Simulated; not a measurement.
Input:

Input:
```yaml
crystal:
  periodic: [false, false, false]
  atoms:
    - {symbol: C, position_ang: [-0.00973717, 0.14109779, -1.26067338]}
    - {symbol: Si, position_ang: [0.00458397, -0.06712142, 0.56953855]}
    - {symbol: H, position_ang: [-0.92502358, 0.27576638, -1.82585964]}
    - {symbol: H, position_ang: [0.89715728, 0.17658197, -1.85330504]}
    - {symbol: H, position_ang: [-0.01250272, 1.24978383, 1.26161923]}
    - {symbol: H, position_ang: [-1.19315147, -0.82096845, 1.01280927]}
    - {symbol: H, position_ang: [1.22776798, -0.78805063, 0.99523664]}
basis:
  gaussian:
    orbitals: def2-TZVPD
hamiltonian:
  xc: {name: PBE-QIDH}
magnetization: {spin_polarized: true, initial_magnetization: 1}
correlation: {electrons: outside_noble_gas}
```

**Question.** Predict the final energy.

**Answer.** -330.28608 Eh (PBE-QIDH/def2-TZVPD). The basis has 125 functions.

It need not be the lowest isomer of its formula.
